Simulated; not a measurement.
Consider the hydrogenolysis of a C–F bond: `NC(N)(O)F` + H₂ → `NC(N)O` + H–F.

Program: an electronic-structure code. Geometries: PBE0-D4/def2-TZVP. ΔE: electronic, gas phase. CBS: MP2 limit from def2 TZ/QZ plus the TZ coupled-cluster correction, frozen cores. This one scheme is used for every species. DFT in def2-TZVPP. B3LYP here is the variant with VWN-RPA as its local correlation; programs differ in this. HSE06 is defined as in plane-wave codes. One conformer a species, not always the lowest.

```tsv
level	ΔE (kcal/mol)	difference from CCSD(T)/CBS
CAM-B3LYP-D4	-4.9	3.7
B2PLYP	-7.0	1.6
PBE	-6.1	2.5
B3LYP	-6.7	1.9
HSE06	-6.7	1.9
RPA@PBE/def2-TZVPP	-6.5	2.1
CCSD/def2-SVP	-1.6	7.0
CCSD(T)/def2-SVP	-0.8	7.8
CCSD(T)/def2-TZVPP	-7.2	1.4
HF/def2-QZVPP	-6.6	2.0
CCSD(T)/CBS	-8.6	0
```

Largest T1 diagnostic among the species: 0.011.

From r2SCAN to r2SCAN0 (25 % exact exchange), in def2-TZVPP and without D4, ΔE moves by −1.3 kcal/mol. Leaving LDA and LC-ωPBE aside and taking each functional with its dispersion term where it has one, the values, not all of them listed here, spread over 3.7 kcal/mol, from PBE-QIDH to r2SCAN-D4. LDA lies +2.9 kcal/mol from PBE without D4. In def2-TZVPP, CCSD(T) changes the Hartree–Fock value by −0.9 kcal/mol (the triples alone add +0.6 kcal/mol) and MP2 changes it by −2.0 kcal/mol.

CCSD(T)/CBS has its own doubt, a few kJ/mol and more with outer-core shells, so smaller differences from it don't rank the levels.

Wall times of runs on species here (2 to 10 atoms): CCSD(T)/def2-QZVPP single point (2 runs), 0.15 to 0.75 s each on 2 threads; PBE0-D4/def2-TZVP vibrational analysis (4 runs), 0.15 to 90 s each on 2 to 4 threads. They ran on AMD EPYC 9B14 or Arm Neoverse V1 (where recorded). Some hosts were shared, so the times are rough. The program was a development build.
